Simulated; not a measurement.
System: CH4, charge 0, singlet. CH4 (methane, SMILES C).
B3LYP-D3(BJ)/def2-TZVP minimum from the program:
```xyz
5

C      0.0000     0.0000     0.0000
H      0.6205     0.6269     0.6390
H     -0.6429    -0.6249     0.6185
H      0.6369    -0.6328    -0.6166
H     -0.6146     0.6308    -0.6409
```
Charge 0, spin multiplicity 1.

Total energies in hartree. UHF or UKS for unpaired electrons; spin-orbit terms are left out. Correlated methods leave the cores frozen. No relativity. Where a partner has so few electrons that a lower coupled-cluster level is exact, that level stands in.

```tsv
species	HF/cc-pVTZ	CCSD(T)/cc-pVTZ	HF/cc-pVQZ	CCSD(T)/cc-pVQZ	CCSDT(Q)/cc-pVQZ
1: CH4 (methane, SMILES C)	-40.21333	-40.43810	-40.21615	-40.45088	-40.45140
2: C (triplet)	-37.69157	-37.78076	-37.69331	-37.78654	-37.78704
3: H (doublet)	-0.49981	-0.49981	-0.49995	-0.49995	-0.49995
```

### Question
Work out the enthalpy of formation at 298 K (by atomisation, with harmonic B3LYP-D3(BJ) thermal terms and the atoms' measured values of the G2/97 table; no spin-orbit terms) in kcal/mol: take Hartree-Fock from cc-pVQZ, extrapolate the CCSD(T) correlation energy as X^-3 (X = 3, 4), and add CCSDT(Q) - CCSD(T) in cc-pVQZ. The further terms named in the bracket sum to +0.64156 hartree. 1 hartree = 627.51 kcal/mol.

### Answer

Species 1: correlation (64·(-0.23473) - 27·(-0.22477))/37 = -0.24200; step -0.00052; E1 = -40.21615 + (-0.24200) + (-0.00052) = -40.45867
Species 2: correlation (64·(-0.09323) - 27·(-0.08919))/37 = -0.09618; step -0.00050; E2 = -37.69331 + (-0.09618) + (-0.00050) = -37.78999
Species 3: correlation (64·(0.00000) - 27·(0.00000))/37 = 0.00000; step +0.00000; E3 = -0.49995 + (0.00000) + (+0.00000) = -0.49995
+1·E1 -1·E2 -4·E3 +0.64156 = -0.02732 hartree = -17.1 kcal/mol. Measured: -17.8 kcal/mol, -74.5 kJ/mol (Active Thermochemical Tables 1.112 (ions: stationary electron), as tabulated in the package chemicals); atomic spin-orbit terms, which the calculations lack, would raise the computed values. The composite differs from it by +0.7 kcal/mol; core, relativistic and spin-orbit terms are not in it.
